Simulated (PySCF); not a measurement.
These are M06-2X/def2-TZVP // B3LYP-D3(BJ)/def2-TZVP (PySCF 2.14.0) values and carry that method's errors. Gas-phase values, no solvent. Excitations are Tamm–Dancoff values on a coarser integration grid. The basis has no diffuse functions, so Rydberg states are missing or too high.

Reference species (SMILES): `C1COC1` (neutral, multiplicity 1).

T1 excitation (TDA): 6.83 eV
S1 excitation (TDA): 7.28 eV

Changed species: `CC(C)=O`.

Question: Give the shifts of the T1 excitation (TDA) and S1 excitation (TDA).

Answer: the T1 excitation (TDA) falls by 2.99 eV, to 3.84 eV; the S1 excitation (TDA) decreases by 2.96 eV, to 4.32 eV.
